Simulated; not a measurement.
Structure relaxation of PtPb3

Theory: DFT PBE, scalar-relativistic, plane waves, PAW. Cutoff 420 eV, Γ-centred k mesh, Gaussian smearing, no spin polarisation in the final step.

The start puts PtPb3 on the Cu3Au (L1_2) structure type (Pm-3m, No. 221), with Pt in place of Au, Pb in place of Cu, at a guessed volume.

```yaml
crystal:
  lattice:
    - [4.94541, 0.00000, 0.00000]
    - [0.00000, 4.94541, 0.00000]
    - [0.00000, 0.00000, 4.94541]
  atoms:
    - { symbol: Pt, position: [0.00000, 0.00000, 0.00000] }
    - { symbol: Pb, position: [0.00000, 0.50000, 0.50000] }
    - { symbol: Pb, position: [0.50000, 0.00000, 0.50000] }
    - { symbol: Pb, position: [0.50000, 0.50000, 0.00000] }
```

Cell and atoms relax at zero pressure; the relaxation can't lower the symmetry of the start. After a coarse first stage the cell is made exact in the group found at 0.06 Å.

The zero of energy is the elements' standard structures at the same level; no fitted shifts are applied.

What does it relax into?

It keeps Pm-3m (No. 221). The result has the Cu3Au (L1_2) structure. Conventional cell: a = 4.706 Å. Pt is coordinated by 12 Pb at 3.33 Å; Pb has 4 Pt at 3.33 Å and 8 Pb at 3.33 Å.

```
Pt Pb
1.0
     4.70580    0.00000    0.00000
     0.00000    4.70580    0.00000
     0.00000    0.00000    4.70580
Pt Pb
1 3
Direct
  0.00000 0.00000 0.00000
  0.00000 0.50000 0.50000
  0.50000 0.00000 0.50000
  0.50000 0.50000 0.00000
```

What are its volume, energy, density and gap?

The volume per atom is 26.05 Å³ and the density is 13.01 g/cm³. The energy over the elements is 0.11 eV/atom and the gap on the 10×10×10 mesh is 0 eV (a metal).

The final run used a 10×10×10 mesh on its 4-atom cell and 0.10 eV smearing. The k mesh leaves about 4 meV/atom of noise in metals. Spin–orbit coupling is left out. Symmetry constrained the relaxation, so the result can be a saddle point.

Cost: 5 timed runs behind this took 2.8 to 50 s of wall time each (median 4.2 s), on one thread of Arm Neoverse V1 (where recorded). Among them: PBE single point, 2.8 s; PBE cell relaxation (2 runs), 12 to 50 s each. Launch command of the longest: `dft run input.yaml --threads 1 --pin off --max-ram 2560MiB --backend cpu --events-out ev --progress --plain --runs-dir out`. This isn't a like-for-like benchmark. Some hosts were shared, and the program was a development build.
